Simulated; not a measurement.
The input, for the program:

```yaml
crystal:
  periodic: [false, false, false]
  atoms:
    - {symbol: C, position_ang: [0.000000, -0.896812, 1.818922]}
    - {symbol: Si, position_ang: [0.000000, 0.607235, 0.728623]}
    - {symbol: Cl, position_ang: [0.000000, -0.177225, -1.193419]}
basis:
  gaussian: {orbitals: 6-31G}
total_charge: 1
magnetization: {spin_polarized: false, initial_magnetization: 2}
correlation: {method: fic_nevpt4_sd, electrons: outside_noble_gas, active_space: {window: {electrons: 10, orbitals: 6}}}
```

```sh
$ dft run in.yaml --threads 1 --pin off --events-out ev --progress --plain --max-ram 2393MiB
```

The program prints:

```
407 factors; integrals over basis functions are off by at most 9.8e-5 eV
mean field evaluation 1: about -21377.5366 eV, gradient 2.2e1 eV
mean field evaluation 2: about -21377.6268 eV, gradient 2.2e1 eV
mean field evaluation 4: about -21380.0925 eV, gradient 4.4e0 eV
mean field evaluation 8: about -21380.5693 eV, gradient 9.4e-1 eV
mean field evaluation 16: about -21380.5877 eV, gradient 4.5e-6 eV
mean field evaluation 32: about -21375.0837 eV, gradient 2.3e1 eV
mean field evaluation 64: about -21380.4429 eV, gradient 2.6e0 eV
mean field evaluation 96: about -21378.3067 eV, gradient 5.6e-3 eV
mean field evaluation 128: about -21380.5877 eV, gradient 4.5e-6 eV
mean field -21380.58765608 eV, -785.7221040780 hartree, gradient 4.5e-6 eV, S^2 2.000000; 14 other end points of the search recorded, 0 dependent functions left out
reference -21380.58765608 eV, -785.7221040780 hartree; 19, 17 occupied and 16, 18 virtual orbitals, 407 factors
state -21380.58848296 eV, -785.7221344654 hartree
state -21380.58848296 eV, -785.7221344654 hartree; corrected -21384.69881194 eV, -785.8731862695 hartree
WARN: 4 active orbitals are nearly empty or full. The corrections depend on them more than the energy does, and are more stable in an active space without them
Total energy: -21384.69881194 eV, -785.8731862695 hartree
```

Natural occupations: 2.0000 2.0000 2.0000 2.0000 1.0000 1.0000.

Ran on 1 thread of Intel Xeon 6975P-C, shared host: 1.8 s wall, 0.22 GiB peak host memory.
